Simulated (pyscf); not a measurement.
# Atom transfer: F–Si(F)(SiH₃)–SiH₃ (SMILES F[Si](F)([SiH3])[SiH3]) + SiH₃• (SMILES [SiH3]) → F–Si•(SiH₃)–SiH₃ (SMILES F[Si]([SiH3])[SiH3]) + F–SiH₃ (SMILES F[SiH3])

Gas phase, doublet surface, charge 0. Bonds broken: Si2–F15. Bonds formed: Si3–F15. Single points on ωB97X-D3(BJ)/def2-SVP structures (PySCF, gas phase).

Transition state (Å):

```xyz
15

F      0.1029    -2.4011    -0.1746
Si     0.2050    -0.7715    -0.0293
Si    -1.4082     0.9109     1.1219
Si    -0.1488     0.0759    -2.1690
Si     2.1798    -0.1916     1.0486
H     -0.3981     2.0164     0.9863
H     -1.9896     1.0783     2.4803
H     -2.4575     1.0388     0.0782
H      0.7678    -0.5039    -3.1965
H     -1.5604    -0.1997    -2.5633
H      0.0635     1.5511    -2.0913
H      1.9719    -0.2366     2.5257
H      2.5063     1.2059     0.6403
H      3.3067    -1.0960     0.6783
F     -1.1923    -0.8939     1.3630
```

One imaginary mode, 258i cm⁻¹; descent along it reached the two sides named, in the forms told below.

| bond | change | reactant side (Å) | saddle | product side |
|---|---|---|---|---|
| Si2–F15 | breaks | 1.640 | 1.976 | 3.1 |
| Si3–F15 | forms | 2.9 | 1.834 | 1.635 |

Electronic energies relative to the separated reactants (kJ/mol):

| level | barrier | reaction energy | reverse barrier |
|---|---|---|---|
| ωB97X-D3(BJ)/def2-TZVP | 49.8 | -10.9 | 60.8 |
| PBE/def2-TZVP | 51.6 | -5.6 | 57.3 |
| r²SCAN/def2-TZVP | 57.0 | -2.5 | 59.5 |
| B3LYP-D3(BJ)/def2-TZVP | 65.3 | -7.5 | 72.8 |
| PBE0-D3(BJ)/def2-TZVP | 53.1 | -4.7 | 57.7 |
| M06-2X/def2-TZVP | 82.3 | -2.5 | 84.8 |
| ωB97M-D3(BJ)/def2-TZVP | 65.8 | -6.1 | 71.9 |
| HF/def2-TZVP | 166.9 | -2.2 | 169.1 |

With ωB97M-D3(BJ)/def2-TZVP energies and thermal terms (ideal gas, 1 atm, RRHO with modes under 100 cm⁻¹ raised to 100, one conformer, R ln 2 for chiral ones without a mode under 150 cm⁻¹), in kJ/mol:

```csv
T (K),ΔH‡,ΔG‡,ΔH,ΔG
298,70.6,116.4,-0.8,-4.2
600,71.9,162.4,-2.8,-6.7
900,73.9,207.2,-3.8,-8.5
1200,76.2,251.3,-4.3,-9.9
```

On the reactant side the descent ends in a complex, 25.4 kJ/mol under the separated species and 75.2 kJ/mol under the saddle at ωB97X-D3(BJ)/def2-TZVP. At the saddle there is also a short Si–Si contact that neither side keeps. This is the saddle that the search found; another between the same sides may lie lower. The angle at the transferred F is 86°: a side-on saddle, likely not the lowest.
